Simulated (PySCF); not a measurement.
# How the smallest direct gap on the k points sampled of rock-salt LiCl moves with the method

No measured gap is used here.

```json
[
 {"level (code)": "PBE (PySCF)", "value (eV)": "?"},
 {"level (code)": "PBE0 (PySCF)", "value (eV)": "8.45 ± 0.02"},
 {"level (code)": "Hartree–Fock (PySCF)", "value (eV)": "15.27 ± 0.08"},
 {"level (code)": "evGW@PBE (PySCF)", "value (eV)": "?"},
 {"level (code)": "G0W0@Hartree–Fock (PySCF)", "value (eV)": "11.00 ± 0.1"},
 {"level (code)": "G0W0@PBE (PySCF)", "value (eV)": "8.91 ± 0.10"},
 {"level (code)": "G0W0@PBE0 (PySCF)", "value (eV)": "9.64 ± 0.1"},
 {"level (code)": "QSGW@PBE (PySCF)", "value (eV)": "10.13 ± 0.2"}
]
```

Task: Complete the blanks.

Result: 
- PBE (PySCF), value (eV): 6.27 ± 0.03
- evGW@PBE (PySCF), value (eV): 9.94 ± 0.1

Computed values are for a static lattice.  A ± on a computed value is a rough bar: the spread of its extrapolation, a floor set from checks against published values, or a statistical error. Values are at the measured cell.
